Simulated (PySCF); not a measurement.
Diamond-structure Si: correlation energy from several methods in one and the same small orbital space (PySCF; 2 atoms at the zone centre, 8 electrons in 58 orbitals, empty ones MP2 natural orbitals of a TZ basis, lattice constant set to 6.2445 Å). Its volume lies 52 % above that of the crystal's usual cell. It tests the methods against each other and lies far from the crystal's limit.

CCSDT(Q) gives -3.2819 eV per atom.

Task: What share of it do MP2, CCSD, CCSD(T), CCSDT recover?

Result: MP2 63.3 %; CCSD 89.6 %; CCSD(T) 95.7 %; CCSDT 97.7 %.

```json
[
 {"method": "MP2", "E_corr (eV per atom)": "-2.0773", "share of CCSDT(Q) (%)": "63.3", "difference (meV)": "1205"},
 {"method": "CCSD", "E_corr (eV per atom)": "-2.9421", "share of CCSDT(Q) (%)": "89.6", "difference (meV)": "340"},
 {"method": "CCSD(T)", "E_corr (eV per atom)": "-3.1421", "share of CCSDT(Q) (%)": "95.7", "difference (meV)": "140"},
 {"method": "CCSDT", "E_corr (eV per atom)": "-3.2079", "share of CCSDT(Q) (%)": "97.7", "difference (meV)": "74"},
 {"method": "CCSDT(Q)", "E_corr (eV per atom)": "-3.2819", "share of CCSDT(Q) (%)": "100.0", "difference (meV)": "0"}
]
```

MP2, (T) and (Q) use filled levels shifted down by the Madelung term, which in so small a cell (10.6 eV) is larger than the whole gap (10.1 eV), so these rows, and every share of CCSDT(Q), hang on it. With unshifted levels CCSD(T) gives -3.32 and CCSDT(Q) -3.56 eV per atom.

CCSDT(Q) is the highest level reached here, not an exact value.
